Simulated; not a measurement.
Species: HN, SMILES `[NH]` (charge 0, multiplicity 3).

Question: Give a relaxed geometry from the program with B3LYP-D3(BJ)/def2-TZVP.

Answer: The end point of this relaxation (the atoms follow the SMILES, hydrogen last).
Cartesian coordinates (Å) in one orientation:
```xyz
2

N      0.521     0.000     0.000
H     -0.521     0.000     0.000
```
